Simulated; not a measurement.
Two isomers of C5H8: A = `C1C[C@H]2C[C@@H]12`, B = `C#CCCC`.

Calculated with an electronic-structure code (gas phase, PBE0-D4/def2-TZVP geometries, no zero-point term in ΔE). CBS: MP2 limit from def2 TZ/QZ plus the TZ coupled-cluster correction, frozen cores. DFT in def2-TZVPP. B3LYP here is the variant with VWN-RPA as its local correlation; programs differ in this. One conformer a species, not always the lowest.

(1) Which is lower in electronic energy at CCSD(T)/CBS, and by how much? (Best estimate.)

(2) Give E(B) − E(A) in kJ/mol with B3LYP, CCSD(T)/def2-SVP, B2PLYP, PBE0-D4, MP2/def2-TZVPP, r2SCAN-D4, HF/def2-TZVPP. (Estimate.)

(3) Does the order hold for the free energy at 298.15 K (harmonic terms from PBE0-D4)? (An estimate is asked.)

Largest T1 diagnostic: 0.010.

## Answers

(1) The calculation gave: B, by 7.9 kJ/mol.

(2) The calculation gave: B3LYP -22.4, CCSD(T)/def2-SVP 0.9, B2PLYP -18.6, PBE0-D4 28.1, MP2/def2-TZVPP 1.1, r2SCAN-D4 7.8, HF/def2-TZVPP -34.3. The order is the other way round with CCSD(T)/def2-SVP, PBE0-D4, MP2/def2-TZVPP, r2SCAN-D4.

(3) The program gave: Yes: G(B) − G(A) = -22.8 kJ/mol, for one conformer each.

From PBE to PBE0 (25 % exact exchange), in def2-TZVPP and without D4, E(B) − E(A) moves by +11.6 kJ/mol. In def2-TZVPP, CCSD(T) changes the Hartree–Fock value by +28.4 kJ/mol (the triples alone add +0.6 kJ/mol) and MP2 changes it by +35.5 kJ/mol.

Wall-clock times of runs on species here (13 atoms): PBE0-D4/def2-TZVPP single point (2 runs), 2.7 to 4.5 s each; r2SCAN-D4/def2-TZVPP single point (2 runs), 4.6 to 4.9 s each; PBE0-D4/def2-TZVP relaxation (2 runs), 18 to 19 s each; PBE0-D4/def2-TZVP vibrational analysis (2 runs), 95 s to 2.6 min each. They ran on 4 threads of Arm Neoverse V1. The hosts were shared, so the times are rough. The program was a development build.
